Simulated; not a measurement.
Input:

Input:
```yaml
crystal:
  periodic: [false, false, false]
  atoms:
    - {symbol: C, position_ang: [-0.46743659, 0.01428013, 0.00978883]}
    - {symbol: C, position_ang: [0.96418813, 0.02255712, 0.02187770]}
    - {symbol: N, position_ang: [2.08237090, 0.00703115, 0.01094108]}
    - {symbol: H, position_ang: [-0.86705642, -0.76364054, -0.73290075]}
    - {symbol: H, position_ang: [-0.89365251, -0.17022599, 0.98944696]}
    - {symbol: H, position_ang: [-0.84995011, 0.98680505, -0.34960871]}
basis:
  gaussian:
    orbitals: def2-TZVP
hamiltonian:
  xc: b3lyp
  dispersion: d3bj
total_charge: -1
magnetization: {spin_polarized: true, initial_magnetization: 1}
relax: {f_tol: 0.002, max_steps: 150}
```

Q: Which total energy does the run end on?

A: -132.76010 Eh (B3LYP-D3(BJ)/def2-TZVP). The basis has 111 functions.
